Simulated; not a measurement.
For Si (Cmcm, No. 63, 12 atoms in the cell; start mp-1095269; another form than the element's usual one), PBE-D3(BJ) (PAW) gives:

```
Item                                 Value
---------------------------  -------------
equilibrium volume per atom  21.44 Å³/atom
cohesive energy               4.75 eV/atom
```

Problem. What does r²SCAN+rVV10 (PAW) give for the same quantities?

Solution. 
- equilibrium volume per atom: 21.58 Å³/atom (grows by 0.7 %)
- cohesive energy: 4.70 eV/atom (decreases by 0.05 eV/atom)

Changes are worked out from the printed values.

Unless a cell is named, each level is at its own relaxed cell (PBE-D3(BJ) 21.44, r²SCAN+rVV10 21.58 Å³/atom).

Caveats: the relaxation could not lower the start's symmetry, so the cell can be a saddle point above a distorted one (PBE-D3(BJ), r²SCAN+rVV10). The program's density-functional and Hartree–Fock values are scalar-relativistic unless marked +SOC, with PAW data made under PBE.

A start named mp-… is a Materials Project structure, which need not be a measured phase.
